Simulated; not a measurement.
The input, for the program:

```yaml
crystal:
  periodic: [false, false, false]
  atoms:
    - {symbol: C, position_ang: [0.000000, 0.000000, 0.366733]}
    - {symbol: H, position_ang: [0.000000, 0.000000, 1.455195]}
    - {symbol: F, position_ang: [0.000000, 1.258200, -0.103017]}
    - {symbol: F, position_ang: [1.089633, -0.629100, -0.103017]}
    - {symbol: F, position_ang: [-1.089633, -0.629100, -0.103017]}
basis:
  gaussian: {orbitals: STO-3G}
correlation: {method: fci, electrons: outside_noble_gas}
```

```sh
$ dft run in.yaml --threads 1 --pin off --events-out ev --progress --plain --max-ram 4096MiB --backend cpu
```

Log:

```
392 factors; integrals over basis functions are off by at most 5.8e-8 eV
mean field evaluation 1: about -9031.8567 eV, gradient 3.7e1 eV
mean field evaluation 2: about -9032.0289 eV, gradient 3.7e1 eV
mean field evaluation 4: about -9036.7800 eV, gradient 2.0e0 eV
mean field evaluation 8: about -9036.8002 eV, gradient 2.0e-4 eV
mean field -9036.80022321 eV, -332.0962828397 hartree, gradient 1.7e-6 eV, S^2 0.000000; 0 other end points of the search recorded, 0 dependent functions left out
4 core orbitals not correlated: weight in the atoms' cores, before any rotation towards them, 1.000 or more for the frozen orbitals, at most 0.000 for the correlated occupied ones
reference -9036.80022321 eV, -332.0962828397 hartree; 13, 13 occupied and 4, 4 virtual orbitals, 392 factors
state -9040.23510105 eV, -332.2225122723 hartree
Total energy: -9040.23510105 eV, -332.2225122723 hartree
```

Ran on 1 thread of AMD EPYC 7R13, shared host: 7.5 s wall, 0.34 GiB peak host memory.
